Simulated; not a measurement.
Input:

Input:
```yaml
crystal:
  periodic: [false, false, false]
  atoms:
    - {symbol: C, position_ang: [-0.00000000, -0.00000000, 0.00000000]}
    - {symbol: C, position_ang: [-0.00517784, -0.00003491, 1.30012584]}
    - {symbol: C, position_ang: [0.00517784, 0.00003491, -1.30012584]}
    - {symbol: H, position_ang: [-0.01084802, 0.92621741, 1.86315371]}
    - {symbol: H, position_ang: [-0.00399217, -0.92631746, 1.86313127]}
    - {symbol: H, position_ang: [0.93368018, 0.00347788, -1.85945350]}
    - {symbol: H, position_ang: [-0.91884000, -0.00337783, -1.86683148]}
basis:
  gaussian:
    orbitals: def2-TZVPD
hamiltonian:
  xc: {name: BHLYP}
magnetization: {spin_polarized: true, initial_magnetization: 2}
```

What final total energy does it print?

-116.45547 Eh (BHLYP/def2-TZVPD). This is the unrestricted triplet of allene (⟨S²⟩ = 2.02), an excited state, at the D2d geometry of the singlet ground state. The basis has 147 functions.
